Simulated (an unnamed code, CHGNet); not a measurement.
## How the lattice parameter a of chalcopyrite CdSnP2 moves with the method

No measured value is used here.

| level (code) | value (Å) |
|---|---|
| CHGNet-r²SCAN (CHGNet) | 5.888 |
| PBE (unnamed code) | 5.979 |
| rVV10 (unnamed code) | 6.000 |
| r²SCAN-D4 (unnamed code) | 5.911 |
| HSE06 (unnamed code) | 5.934 |

CHGNet-r²SCAN, PBE, rVV10, r²SCAN-D4, HSE06: the relaxation could not lower the start's symmetry, so the cell can be a saddle point above a distorted one. Cutoffs and k meshes differ between the levels. The unnamed code's density-functional and Hartree–Fock values are scalar-relativistic unless marked +SOC, with PAW data made under PBE.

Machine-learned potentials (CHGNet-r²SCAN) are trained on DFT data, which may include these solids.

The unnamed code is a quantum-chemistry and plane-wave program.
